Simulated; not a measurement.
Input file:

```yaml
crystal:
  periodic: [false, false, false]
  atoms:
    - {symbol: Si, position_ang: [0.028938, 0.006838, 0.580664]}
    - {symbol: B, position_ang: [0.010307, 0.015211, -1.498115]}
    - {symbol: H, position_ang: [0.620883, -1.247908, 1.059127]}
    - {symbol: H, position_ang: [0.703992, 1.158215, 1.077340]}
    - {symbol: H, position_ang: [-1.506967, -0.091613, 0.908414]}
    - {symbol: H, position_ang: [-0.298368, -1.167911, -1.593088]}
    - {symbol: H, position_ang: [-0.436444, 0.995515, -1.563029]}
basis:
  gaussian: {orbitals: cc-pVDZ}
correlation: {active_space: {window: {electrons: 4, orbitals: 4}}}
magnetization: {spin_polarized: true, initial_magnetization: 2}
```

```sh
$ dft run in.yaml --threads 1 --pin off --events-out ev --progress --plain --max-ram 2393MiB
```

(1) What does the program do with this input?

Results:

(1) Refused. The input was made wrong on purpose (active space on unrestricted orbitals), so the run isn't a sound calculation of what was asked.
```
Error: invalid value for `correlation.active_space`: it starts from restricted Hartree–Fock orbitals; set hamiltonian.xc: hf without magnetization.spin_polarized
```

Cost: the run behind this (7 atoms in its input) lasted 0.03 s of wall time on one thread of Arm Neoverse V1. The host was shared, so the time is rough. The program was a development build.
